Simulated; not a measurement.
Input (CCSD(T)/aug-cc-pVDZ):

Input:
```yaml
crystal:
  periodic: [false, false, false]
  atoms:
    - {symbol: C, position_ang: [-0.00057004, -0.31181269, 0.74007182]}
    - {symbol: N, position_ang: [0.02938010, 0.91168497, 0.00335163]}
    - {symbol: C, position_ang: [-0.01933190, -0.30575827, -0.74234220]}
    - {symbol: H, position_ang: [-0.91576511, -0.64498574, 1.27877186]}
    - {symbol: H, position_ang: [-0.94790174, -0.63461530, -1.26041085]}
    - {symbol: H, position_ang: [0.90477721, -0.70356922, 1.25549129]}
    - {symbol: H, position_ang: [0.87264057, -0.69319879, -1.28369143]}
basis:
  gaussian:
    orbitals: aug-cc-pVDZ
total_charge: -1
magnetization: {spin_polarized: false}
correlation: {method: ccsd_t, electrons: outside_noble_gas}
output: {forces: true}
```

Output:

```
Functional definition: HF
integrals: 0.15 GiB planned
1042 factors; integrals over basis functions are off by at most 4.9e-4 eV
mean field: 0.26 GiB planned
mean field evaluation 1: about -3601.5073 eV, gradient 2.2e1 eV
mean field evaluation 2: about -3601.5086 eV, gradient 2.2e1 eV
mean field evaluation 4: about -3602.9567 eV, gradient 4.3e0 eV
mean field evaluation 8: about -3603.0086 eV, gradient 7.4e-4 eV
mean field evaluation 16: about -3603.0066 eV, gradient 2.4e-1 eV
mean field -3603.00859377 eV, -132.4081236143 hartree, gradient 2.6e-6 eV, S^2 0.000000; 0 other end points of the search recorded, 0 dependent functions left out
3 core orbitals not correlated
reference -3603.00859377 eV, -132.4081236143 hartree; 9, 9 occupied and 93, 93 virtual orbitals, 1042 factors
densities: 0.70 GiB planned
second order -13.28178696 eV of doubles, -0.00000000 eV of singles
coupled cluster: 0.46 GiB planned
cycle   1  -13.42266603 eV  change   -1.4e-1 eV  update   1.1e-1
cycle   2  -13.77948624 eV  change   -3.6e-1 eV  update   3.5e-2
cycle   3  -13.89632485 eV  change   -1.2e-1 eV  update   2.5e-2
cycle   4  -13.90926431 eV  change   -1.3e-2 eV  update   9.9e-3
cycle   5  -13.90330808 eV  change    6.0e-3 eV  update   7.8e-3
cycle   6  -13.90330855 eV  change   -4.7e-7 eV  update   4.9e-3
cycle   7  -13.90482415 eV  change   -1.5e-3 eV  update   2.9e-3
cycle   8  -13.90439676 eV  change    4.3e-4 eV  update   1.6e-3
cycle   9  -13.90439447 eV  change    2.3e-6 eV  update   5.3e-4
cycle  10  -13.90493169 eV  change   -5.4e-4 eV  update   2.4e-4
cycle  11  -13.90470871 eV  change    2.2e-4 eV  update   1.2e-4
cycle  12  -13.90464391 eV  change    6.5e-5 eV  update   5.3e-5
cycle  13  -13.90466771 eV  change   -2.4e-5 eV  update   2.6e-5
cycle  14  -13.90465688 eV  change    1.1e-5 eV  update   1.1e-5
cycle  15  -13.90466686 eV  change   -1.0e-5 eV  update   4.6e-6
cycle  16  -13.90467097 eV  change   -4.1e-6 eV  update   2.0e-6
perturbative correction -0.57542010 eV, -0.0211462985 hartree
the calculation of the forces begins
Total energy: -3617.48868484 eV, -132.9402571461 hartree
Atom 0 at    -0.000570    -0.311813     0.740072 Å, force    -0.010745    -0.679156     0.868745 eV/Å
Atom 1 at     0.029380     0.911685     0.003352 Å, force     0.047766     1.482218     0.005449 eV/Å
Atom 2 at    -0.019332    -0.305758    -0.742342 Å, force    -0.032798    -0.672040    -0.873712 eV/Å
Atom 3 at    -0.915765    -0.644986     1.278772 Å, force    -0.276094    -0.024380     0.132761 eV/Å
Atom 4 at    -0.947902    -0.634615    -1.260411 Å, force    -0.279368    -0.023324    -0.125926 eV/Å
Atom 5 at     0.904777    -0.703569     1.255491 Å, force     0.277257    -0.042187     0.125685 eV/Å
Atom 6 at     0.872641    -0.693199    -1.283691 Å, force     0.273983    -0.041130    -0.133002 eV/Å
Dipole moment:    -0.016824    -0.522058    -0.001919 e Å
```

It need not be the lowest isomer of its formula. Whether it binds its extra electron was not tested at this geometry.
